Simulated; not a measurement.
C3H3NO can be A, `C#COC=N`, or B, `OC1=CC=N1`.

Calculated with an electronic-structure code (gas phase, PBE0-D4/def2-TZVP geometries, no zero-point term in ΔE). CCSD(T)/CBS adds triple-zeta CCSD(T) − MP2 to the extrapolated MP2 energy (def2 sets, frozen cores). Functionals use def2-TZVPP. B3LYP here is the variant with VWN-RPA as its local correlation; programs differ in this. Each species was taken in one conformer, which may not be the lowest.

(1) Which is lower in electronic energy at CCSD(T)/CBS, and by how much? (An estimate is asked.)

(2) Give E(B) − E(A) in kJ/mol with LDA (SPW92), B3LYP-D4, MP2/def2-TZVPP, HF/def2-TZVPP, CCSD(T)/def2-TZVPP, CCSD(T)/def2-SVP, PBE-D4. (Estimate.)

(3) Does the order hold for the free energy at 298.15 K (harmonic terms from PBE0-D4)? (An estimate is asked.)

Largest T1 diagnostic: 0.025.

Results:

(1) Computed: A, by 48.7 kJ/mol.

(2) Computed: LDA (SPW92) 29.1, B3LYP-D4 64.4, MP2/def2-TZVPP 60.0, HF/def2-TZVPP 72.5, CCSD(T)/def2-TZVPP 50.9, CCSD(T)/def2-SVP 51.9, PBE-D4 38.9. None reverses the order clearly.

(3) The calculation gave: Yes: G(B) − G(A) = +52.5 kJ/mol, for one conformer each.

At CCSD(T), def2-SVP lies +3.2 kJ/mol from the extrapolated value and def2-TZVPP +2.2 kJ/mol. From r2SCAN to r2SCAN0 (25 % exact exchange), in def2-TZVPP and without D4, E(B) − E(A) moves by −3.9 kJ/mol.

Wall-clock times of runs on species here (8 atoms): PBE-D4/def2-TZVPP single point (2 runs), 2.6 to 2.7 s each; B3LYP-D4/def2-TZVPP single point (2 runs), 3.7 to 3.8 s each; PBE0-D4/def2-TZVP relaxation (2 runs), 26 to 29 s each; PBE0-D4/def2-TZVP vibrational analysis (2 runs), 1.8 to 1.9 min each. They ran on 2 threads of Arm Neoverse V1. The hosts were shared with other jobs. The program was a development build.
